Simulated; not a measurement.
Two isomers of C3H7NS: A = `C/C(S)=C/N`, B = `CCNC=S`.

Calculated with an electronic-structure code (gas phase, PBE0-D4/def2-TZVP geometries, no zero-point term in ΔE). CCSD(T)/CBS adds triple-zeta CCSD(T) − MP2 to the extrapolated MP2 energy (def2 sets, frozen cores). DFT in def2-TZVPP. Each species was taken in one conformer, which may not be the lowest.

A:

Z-matrix (Å, degrees):
```
C
C 1 1.493
H 1 1.095 2 111.6
H 1 1.094 2 110.7 3 120.0
H 1 1.094 2 111.4 3 -119.3
S 2 1.770 1 118.0 3 65.0
C 2 1.342 1 122.9 3 -117.3
H 6 1.348 2 98.9 1 -84.4
N 7 1.369 2 126.9 1 174.3
H 7 1.087 2 118.4 1 -2.0
H 9 1.005 7 116.7 2 152.5
H 9 1.010 7 114.7 2 14.3
```

B:

```xyz
12

C     1.368   -0.009    0.863
C    -0.132   -0.201    0.740
N    -0.560   -0.398   -0.626
C    -1.273    0.467   -1.343
S    -1.723    0.289   -2.906
H     1.694    0.871    0.305
H     1.651    0.120    1.910
H     1.908   -0.876    0.475
H    -0.664    0.672    1.124
H    -0.455   -1.058    1.342
H    -0.261   -1.232   -1.111
H    -1.553    1.356   -0.772
```

Task: Which is lower in electronic energy at CCSD(T)/CBS, and by how much? (Estimate.)

Result: Computed: B, by 5.6 kcal/mol.

Task: Give E(B) − E(A) in kcal/mol with MP2/def2-TZVPP, PBE0-D4, B2PLYP, ωB97M-V, r2SCAN-D4, PBE-D4, CCSD(T)/def2-TZVPP. (An estimate is asked.)

Result: The calculation gave: MP2/def2-TZVPP -5.8, PBE0-D4 -5.9, B2PLYP -7.6, ωB97M-V -5.6, r2SCAN-D4 -7.0, PBE-D4 -6.4, CCSD(T)/def2-TZVPP -6.3. None reverses the order clearly.

Largest T1 diagnostic: 0.015.

The D4 term adds +1.2 kcal/mol with B3LYP and +0.6 kcal/mol with PBE0; it sums over pairs of atoms, weighted by their polarisabilities, and B3LYP, whose exchange is more repulsive, gets the larger term. In def2-TZVPP, CCSD(T) changes the Hartree–Fock value by +2.2 kcal/mol (the triples alone add −0.2 kcal/mol) and MP2 changes it by +2.6 kcal/mol.

B3LYP here is the variant with VWN-RPA as its local correlation; programs differ in this.

Wall times of runs on species here (12 atoms): PBE-D4/def2-TZVPP single point (2 runs), 2.6 to 2.7 s each; PBE0-D4/def2-TZVPP single point (2 runs), 3 to 3.1 s each; r2SCAN-D4/def2-TZVPP single point (2 runs), 4.8 to 5.5 s each; wB97M-V/def2-TZVPP single point (2 runs), 11 to 13 s each; PBE0-D4/def2-TZVP relaxation (2 runs), 30 to 40 s each; CCSD(T)/def2-TZVPP single point (2 runs), 2.8 to 3.3 min each. They ran on 4 threads of Arm Neoverse V1. The hosts were shared, and the program was a development build.
